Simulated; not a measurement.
# Reading a saddle point

A first-order saddle point of C2H8Si, closed shell, PBE0-D4/def2-TZVP, with one imaginary mode of 1032i cm⁻¹:

```
atom    x (Å)    y (Å)    z (Å)
 Si1  -0.7583   0.8413  -0.4888
  H2   0.7056   0.5285  -1.0671
  H3  -1.2440  -0.3480  -1.2555
  H4  -1.8425   1.8139  -0.9187
  H5  -0.0981   1.7184   0.5276
  C6  -0.0814  -0.7229   0.8886
  C7   1.0253  -0.6031   0.0426
  H8  -0.0452  -0.2789   1.8743
  H9  -0.7526  -1.5623   0.7672
 H10   1.8993  -0.0505   0.3688
 H11   1.1920  -1.3363  -0.7389
```

Basis: def2-TZVPP and def2-QZVPP; cores frozen in the correlated methods. Extrapolation: Hartree–Fock as exp(−7.88 √X), correlation as X^−2.97.

Question: Which contacts change along the imaginary mode, and what lies on either side? (Judge from chemistry; the calculation decides.)

Answer: Computed: The step is C₂H₄ (C=C) + SiH₄ → C₂H₈Si (CC[SiH3]), with the molecules in contact on both sides. Shortening one way: Si1–C6, H2–C7; lengthening the same way: Si1–H2.
```json
{"pair": "Si1–C6", "one side (Å)": "3.72", "saddle (Å)": "2.19", "other side (Å)": "1.88"}
{"pair": "H2–C7", "one side (Å)": "3.23", "saddle (Å)": "1.62", "other side (Å)": "1.09"}
{"pair": "Si1–H2", "one side (Å)": "1.48", "saddle (Å)": "1.60", "other side (Å)": "3.06"}
```

Question: Which side is lower, and how far does the saddle lie above each? (To be estimated.)

Answer: By the calculation: The side with Si1–C6, H2–C7 short is lower by 1.342 eV; the saddle lies 3.615 eV above it and 2.272 eV above the other (CCSD(T) at an estimated basis limit (MP2 extrapolated from triple and quadruple zeta, plus CCSD(T) − MP2 in triple zeta); electronic energies).

T1 diagnostic: at most 0.017.

For scale, one of the runs: CCSD(T)/def2-TZVPP, 216 basis functions, launched by `dft run in.yaml --threads 2 --pin off --events-out ev --progress --plain --max-ram 4352MiB`. The run took 74 s on 2 CPU threads of an Arm Neoverse V1 (shared host), with 3.1 GiB of host memory at its peak.
